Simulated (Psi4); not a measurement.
# HSE06/def2-SVPD run of C2H4Si (Si(CCH)H3)

What is the vertical electron affinity of C2H4Si (Si(CCH)H3) at HSE06/def2-SVPD? 

The results are computed with Psi4 1.11.

1 further run of the same task is left out (set aside as unsound or not needed).

### 1 Starting point

C2H4Si: 7 atoms, total charge 0, spin state singlet. SMILES: `[H][Si]([H])([H])C#C`. The coordinates come from a GFN2-xTB relaxation.

Bond lengths: Si1–C2 1.848 Å, C2–C3 1.202 Å, C3–H4 1.052 Å, Si1–H5 1.465 Å, Si1–H6 1.464 Å, Si1–H7 1.465 Å. Angles: Si1–C2–C3 179.3°, C2–Si1–H5 108.0°, C2–Si1–H6 108.2°, C2–Si1–H7 108.1°, C2–C3–H4 179.9°, H5–Si1–H6 110.8°, H5–Si1–H7 110.8°, H6–Si1–H7 110.8°.

### 2 Energy and gradient at HSE06/def2-SVPD

File input.inp:

```
memory 1.6 GB

molecule mol {
  0 1
  Si    -0.001310     0.003080    -1.091050
  C     -0.008950     0.001360     0.757280
  C      0.000000    -0.004760     1.959370
  H      0.006250    -0.009300     3.011790
  H      1.393830     0.007600    -1.537640
  H     -0.698780     1.206490    -1.549220
  H     -0.691030    -1.204480    -1.550540
  units angstrom
  symmetry c1
}

set basis def2-SVPD
set puream true
set e_convergence 1e-09
set d_convergence 1e-08
set scf_type pk
set dft_radial_points 99
set dft_spherical_points 590

E, wfn = gradient('hse06', return_wfn=True)
oeprop(wfn, 'DIPOLE', 'MAYER_INDICES', 'MULLIKEN_CHARGES', title='HSE06')
```

The run is started by

```sh
$ psi4 -n 1 input.inp input.out
```

input.out:

```text
[...]
  Running in c1 symmetry.
[...]
  Nuclear repulsion =   82.929912490938520
[...]
  Multiplicity = 1
[...]
  Nalpha       = 15
  Nbeta        = 15
[...]
    Number of basis functions: 96
[...]
   @RKS iter   1:  -367.51065500364302   -4.20710e-01   5.46505e-03 DIIS/ADIIS
[...]
   @RKS iter  10:  -367.68489183335510   -3.91651e-11   3.57319e-09 DIIS
[...]
    Orbital Energies [Eh]
    ---------------------
    Doubly Occupied:
       1A    -66.247895     2A    -10.230627     3A    -10.217035
       4A     -5.330458     5A     -3.668322     6A     -3.667050
       7A     -3.667049     8A     -0.752046     9A     -0.583973
      10A     -0.528771    11A     -0.399133    12A     -0.364329
      13A     -0.364300    14A     -0.289803    15A     -0.289757
[...]
  @RKS Final Energy:  -367.68489183335510
   => Energetics <=
    Nuclear Repulsion Energy =             82.9299124909385199
    One-Electron Energy =                -669.8110169467240667
    Two-Electron Energy =                 244.5977433206010971
    DFT Exchange-Correlation Energy =     -25.4015306981705784
    Empirical Dispersion Energy =           0.0000000000000000
    VV10 Nonlocal Energy =                  0.0000000000000000
    Total Energy =                       -367.6848918333550387
[...]
  -Total Gradient:
     Atom            X                  Y                   Z
    ------   -----------------  -----------------  -----------------
       1        0.000064616529     0.000023050192    -0.017438601594
       2       -0.000123305615    -0.000018790185     0.033793326316
       3        0.000074372090    -0.000007812372    -0.011855315714
       4       -0.000080804639     0.000075234441    -0.017853868201
       5       -0.008505867516    -0.000041685053     0.004409311357
       6        0.004317621036    -0.007483621919     0.004482523953
       7        0.004253753033     0.007453350535     0.004469800960
[...]
 Multipole Moments:
 ------------------------------------------------------------------------------------
     Multipole            Electronic (a.u.)      Nuclear  (a.u.)        Total (a.u.)
 ------------------------------------------------------------------------------------
 L = 1.  Multiply by 2.5417464519 to convert [e a0] to [Debye]
 Dipole X            :         -0.0141353            0.0186028            0.0044675
 Dipole Y            :          0.0010881           -0.0027185           -0.0016304
 Dipole Z            :          1.6326074           -1.5771907            0.0554167
 Magnitude           :                                                    0.0556204
[...]
  Mulliken Charges: (a.u.)
   Center  Symbol    Alpha    Beta     Spin     Total
       1    SI     7.21172  7.21172  0.00000 -0.42343
       2     C     2.53921  2.53921  0.00000  0.92157
       3     C     3.40865  3.40865  0.00000 -0.81730
       4     H     0.54675  0.54675  0.00000 -0.09350
       5     H     0.43146  0.43146  0.00000  0.13708
       6     H     0.43104  0.43104  0.00000  0.13791
       7     H     0.43117  0.43117  0.00000  0.13766
   Total alpha = 15.00000, Total beta = 15.00000, Total charge = -0.00000
  Mayer Bond Indices:
[...]
```

It took 30 s on 1 thread of Intel Xeon 6975P-C (Granite Rapids), shared host; peak memory 0.95 GiB.

### 3 The doublet anion: the energy at UHSE06/def2-SVPD

File input.dat:

```
memory 1600 mb

molecule system {
  -1 2
  Si    -0.001310     0.003080    -1.091050
  C     -0.008950     0.001360     0.757280
  C      0.000000    -0.004760     1.959370
  H      0.006250    -0.009300     3.011790
  H      1.393830     0.007600    -1.537640
  H     -0.698780     1.206490    -1.549220
  H     -0.691030    -1.204480    -1.550540
  symmetry c1
}

set globals {
  reference uks
  puream true
  e_convergence 1e-09
  d_convergence 1e-08
  scf_type pk
  dft_radial_points 99
  dft_spherical_points 590
  maxiter 200
}

e, wfn = energy("hse06/def2-SVPD", return_wfn=True)
oeprop(wfn, "WIBERG_LOWDIN_INDICES", "QUADRUPOLE", "LOWDIN_CHARGES")
```

The run is started by

```sh
$ psi4 input.dat output.dat -n 1
```

output.dat:

```text
[...]
  Running in c1 symmetry.
[...]
  Nuclear repulsion =   82.929912490938520
[...]
  Multiplicity = 2
[...]
  Nalpha       = 16
  Nbeta        = 15
[...]
    Number of basis functions: 96
[...]
   @UKS iter   1:  -367.18816377536444   -9.82183e-02   8.13860e-03 ADIIS/DIIS
[...]
   @UKS iter  23:  -367.62626555204963   -1.06468e-10   6.31028e-09 DIIS
[...]
   @S^2 Observed:                7.502776547E-01
[...]
    Orbital Energies [Eh]
    ---------------------
    Alpha Occupied:
       1A    -66.077028     2A    -10.082348     3A    -10.072797
       4A     -5.162011     5A     -3.499459     6A     -3.498007
       7A     -3.497941     8A     -0.606546     9A     -0.432451
      10A     -0.383118    11A     -0.243992    12A     -0.205519
      13A     -0.204829    14A     -0.143198    15A     -0.142946
      16A      0.109013
    Alpha Virtual:
      17A      0.131375    18A      0.131965    19A      0.140695
      20A      0.150552    21A      0.191185    22A      0.191383
      23A      0.212186    24A      0.245231    25A      0.246118
[...]
  @UKS Final Energy:  -367.62626555204963
   => Energetics <=
    Nuclear Repulsion Energy =             82.9299124909385199
    One-Electron Energy =                -674.4484573139702661
    Two-Electron Energy =                 249.3927008305374784
    DFT Exchange-Correlation Energy =     -25.5004215595553099
    Empirical Dispersion Energy =           0.0000000000000000
    VV10 Nonlocal Energy =                  0.0000000000000000
    Total Energy =                       -367.6262655520496310
[...]
 Multipole Moments:
 ------------------------------------------------------------------------------------
     Multipole            Electronic (a.u.)      Nuclear  (a.u.)        Total (a.u.)
 ------------------------------------------------------------------------------------
 L = 1.  Multiply by 2.5417464519 to convert [e a0] to [Debye]
 Dipole X            :         -0.0514252            0.0186028           -0.0328224
 Dipole Y            :          0.0096697           -0.0027185            0.0069512
 Dipole Z            :          3.3302000           -1.5771907            1.7530093
 Magnitude           :                                                    1.7533304
 L = 2.  Multiply by 1.3450342976 to convert [e a0^2] to [Debye ang]
 Quadrupole XX       :        -44.5725947           10.3882196          -34.1843750
 Quadrupole XY       :         -0.1525246           -0.0010244           -0.1535490
[...]
```

It took 63 s on 1 thread of Intel Xeon 6975P-C (Granite Rapids), shared host; peak memory 0.95 GiB.

### 4 What came out

Level: HSE06/def2-SVPD.

| quantity | value |
| --- | --- |
| singlet C2H4Si: total energy | -367.68489 Eh |
| singlet C2H4Si: dipole moment | 0.14 D |
| singlet C2H4Si: HOMO energy | -7.88 eV |
| singlet C2H4Si: LUMO energy | -0.34 eV |
| singlet C2H4Si: HOMO–LUMO gap | 7.54 eV |
| singlet C2H4Si: largest force on an atom | 1.738 eV/Å |
| doublet anion: total energy | -367.62627 Eh |
| doublet anion: HOMO energy (highest over α and β) | 2.97 eV |
| doublet anion: LUMO energy (lowest over α and β) | 3.57 eV |
| doublet anion: ⟨S²⟩ | 0.750 |
| vertical electron affinity (to the doublet anion) | -1.595 eV |

**Reading.** The anion lies 1.60 eV (154 kJ/mol) above the neutral: the electron isn't bound at this level, and such a value depends on the basis. The largest force (singlet C2H4Si) is 1.74 eV/Å: the shape isn't a stationary point for this species at this level. Mulliken charges (singlet C2H4Si) run from -0.82 on C3 to +0.92 on C2; in a basis this large or diffuse they mean little. The HOMO (doublet anion) lies at positive energy, 2.97 eV; only total energies tell whether the electron is bound.
